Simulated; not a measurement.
# CH5 (doublet): inputs that go wrong at distance H1–H2 along a hydrogen transfer = 0.952 Å

2 inputs are run for CH5 (doublet) as typed; the log has to tell whether the result can be used and what must change.

Computed with an electronic-structure code, Gaussian basis. Level: the settings change from run to run.

8 further runs of the same task are left out: 1 for a mislabelled method, 6 that didn't finish, 1 set aside as unsound or not needed.

### Step 1. What is computed

The geometry derives from fragments relaxed apart (PBE0/def2-TZVP) and kept rigid, so it is no stationary point. A hydrogen atom is moved between rigid fragments.

6 atoms, charge 0, spin multiplicity 2.

Atoms are counted from 1 here; the program's logs count them from 0.

Bond lengths: H2–C3 1.367 Å, C3–H4 1.080 Å, C3–H5 1.080 Å, C3–H6 1.080 Å. Angles: H2–C3–H4 90.0°, H2–C3–H5 90.0°, H2–C3–H6 90.0°, H4–C3–H5 120.0°, H4–C3–H6 120.0°, H5–C3–H6 120.0°.

### Step 2. Input 1

in.yaml reads:

```yaml
crystal:
  periodic: [false, false, false]
  atoms:
    - {symbol: H, position_ang: [-2.101101, 0.000000, 0.000000]}
    - {symbol: H, position_ang: [-1.149101, 0.000000, 0.000000]}
    - {symbol: C, position_ang: [0.217899, 0.000000, 0.000000]}
    - {symbol: H, position_ang: [0.217899, -1.080023, 0.000000]}
    - {symbol: H, position_ang: [0.217899, 0.540011, 0.935327]}
    - {symbol: H, position_ang: [0.217899, 0.540012, -0.935327]}
basis:
  gaussian: {orbitals: 6-31G, point_charges: [{charge: -0.50, position_ang: [3.632, -0.668, 0.168]}]}
magnetization: {spin_polarized: false, initial_magnetization: 1}
correlation: {method: full_ci, electrons: outside_noble_gas}
```

Command:

```
$ dft run in.yaml --threads 1 --pin off --events-out ev --progress --plain --max-ram 2393MiB
```

The log of the run:

```text
Error: YAML parse error: error: line 13 column 23: unknown variant `full_ci`, expected one of mp2, rpa, ccsd, ccsd_t, bccd, bccd_t, ccsdt, ccsdt_q, ccsdt_q_b, ccsdtq, fci, sc_nevpt2, fic_nevpt4_sd, fic_mrcisd_q, fic_mrcisd_q_relaxed
  --> <input>:13:23
   |
11 |   gaussian: {orbitals: 6-31G, point_charges: [{charge: -0.50, position_ang: [3.632, -0.…
12 | magnetization: {spin_polarized: false, initial_magnetization: 1}
13 | correlation: {method: full_ci, electrons: outside_noble_gas}
   |                       ^ unknown variant `full_ci`, expected one of mp2, rpa, ccsd, ccsd_t, bccd, bccd_t, ccsdt, ccsdt_q, ccsdt_q_b, ccsdtq, fci, sc_nevpt2, fic_nevpt4_sd, fic_mrcisd_q, fic_mrcisd_q_relaxed
```

Run time: 0.03 s. Hardware: 1 thread of Intel Xeon Platinum 8488C, shared host.

What is wrong: The run was refused. The method's name isn't one that the program knows. Fix: name one from the list in the message.

### Step 3. Input 2

in.yaml reads:

```yaml
crystal:
  periodic: [false, false, false]
  atoms:
    - {symbol: H, position_ang: [-2.101101, 0.000000, 0.000000]}
    - {symbol: H, position_ang: [-1.149101, 0.000000, 0.000000]}
    - {symbol: C, position_ang: [0.217899, 0.000000, 0.000000]}
    - {symbol: H, position_ang: [0.217899, -1.080023, 0.000000]}
    - {symbol: H, position_ang: [0.217899, 0.540011, 0.935327]}
    - {symbol: H, position_ang: [0.217899, 0.540012, -0.935327]}
basis:
  gaussian: {orbitals: 6-31G}
magnetization: {spin_polarized: false, initial_magnetization: 1}
correlation: {method: sc_nevpt2, electrons: all, active_space: {window: {electrons: 5, orbitals: 3}, states: [{multiplicity: 2, weights: [1, 1]}]}}
nroots: 3
```

Launched as before.

The log of the run:

```text
Error: YAML parse error: error: line 14 column 1: unknown field `nroots`, expected one of crystal, accuracy, basis, kpoints, hamiltonian, magnetization, projection, total_charge, correlation, batch, efield, external_charges, scf, relax, neb, saddle, md, ramp, phonons, dielectric, real_time, elastic, magnetic_configurations, gw, evaluate, workflow, output, checkpoint, execution
  --> <input>:14:1
   |
12 | magnetization: {spin_polarized: false, initial_magnetization: 1}
13 | correlation: {method: sc_nevpt2, electrons: all, active_space: {w…
14 | nroots: 3
   | ^ unknown field `nroots`, expected one of crystal, accuracy, basis, kpoints, hamiltonian, magnetization, projection, total_charge, correlation, batch, efield, external_charges, scf, relax, neb, saddle, md, ramp, phonons, dielectric, real_time, elastic, magnetic_configurations, gw, evaluate, workflow, output, checkpoint, execution
```

Wall time 0.03 s (1 thread of Intel Xeon Platinum 8488C, shared host).

What is wrong: The run was refused. The input holds a key that the program doesn't read here. Cure: remove it or spell it as the reference does.

### Step 4. How the runs ended

```
input              level    ended                                                     cause    time
    1    'full_ci'/6-31G  refused        the method's name isn't one that the program knows  0.03 s
    2  NEVPT2(5,3)/6-31G  refused  the input holds a key that the program doesn't read here  0.03 s
```

2 refused.
